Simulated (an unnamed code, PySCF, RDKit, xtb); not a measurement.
Dimer: CH4O (SMILES CO) (first 6 atoms) with CH5N (SMILES CN); geometry from B3LYP-D3(BJ)/def2-TZVP, rigid monomers moved along the line of their centres of mass till H6···N8 is 2.64 Å.
(charge 0, multiplicity 1):
```xyz
13

C      0.737     0.277     0.262
O      0.502    -0.914     0.981
H     -0.194     0.767    -0.055
H      1.303     0.021    -0.635
H      1.327     1.005     0.836
H      0.008    -0.687     1.796
C      0.394     0.106     5.028
N     -0.818    -0.173     4.250
H      0.901     0.971     4.601
H      1.073    -0.743     4.943
H      0.213     0.302     6.091
H     -1.459     0.611     4.283
H     -1.311    -0.976     4.622
```

Monomers are frozen at their geometry in the pair; levels with a basis set take the counterpoise correction. Rows marked so take none.

Cores are frozen in the correlated methods. Rows in 3-21G, 6-31G*, STO-3G carry no dispersion term and start afresh at each structure (6-31G* with six Cartesian d functions).

The values were computed with the unnamed code with Gaussian orbitals; PySCF for 3-21G rows, 6-31G* rows, STO-3G rows, the dispersion terms; RDKit for the force fields; xtb for the GFN methods. Each number belongs to the level named beside it.

```tsv
level	interaction energy (kJ/mol)
MMFF94	-14.1
GFN-FF	-20.7
HF/STO-3G (no counterpoise)	-11.2
HF/3-21G (no counterpoise)	-27.4
HF/6-31G*	-17.5
HF/aug-cc-pVDZ	-14.9
r2SCAN-D4/def2-TZVPPD	[?]
CCSD/aug-cc-pVDZ	-17.9
CCSD(T)/aug-cc-pVDZ	[?]
```

What belongs in the gaps?


- r2SCAN-D4/def2-TZVPPD, interaction energy (kJ/mol): -19.5
- CCSD(T)/aug-cc-pVDZ, interaction energy (kJ/mol): -18.6
